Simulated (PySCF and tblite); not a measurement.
The numbers below are computed, except where a source is named.
2 diastereomers of C₄H₈F₂, numbered alike:

```
isomer                                       SMILES  descriptors (one enantiomer)
     A  [CH3:1][C@@H:2]([F:3])[C@H:4]([CH3:5])[F:6]                        2R, 4S
     B   [CH3:1][C@H:2]([F:3])[C@H:4]([CH3:5])[F:6]                        2S, 4S
```

Protocol: conformer search, at most 4 conformers an isomer, PBE0-D3(BJ)/def2-SVP geometries, energies B3LYP/def2-TZVP (IEF-PCM, chloroform) (D3(BJ) added where defined), GIAO shieldings WP04/pcSseg-1 (IEF-PCM, chloroform), weights at 298.15 K with GFN2-xTB thermal terms. Programs: PySCF with density fitting and tblite.

Q: What shifts does each isomer give (ppm)?

A: 
A: ¹H (against TMS): 4.48 (H2/H4, 2H), 1.41 (H1/H5, 6H). ¹³C (against TMS): 96.4 (C2/C4), 18.9 (C1/C5). ¹⁹F (against CFCl3): -208.5 (F3/F6).

B: ¹H (against TMS): 4.43 (H2/H4, 2H), 1.40 (H1/H5, 6H). ¹³C (against TMS): 96.2 (C2/C4), 19.3 (C1/C5). ¹⁹F (against CFCl3): -208.9 (F3/F6).

Unscaled ¹⁹F shifts at such levels can be off by tens of ppm; differences between conformers or isomers are more reliable. Shifts are unscaled: against experiment ¹³C can be off by 15 ppm or more and ¹H by 0.8 ppm.

Cost: the calculation behind this (14 atoms in its input) took 24 min on one thread of Intel Xeon at 2.5 GHz, with a peak memory of 1.1 GiB. The host was shared with other jobs.
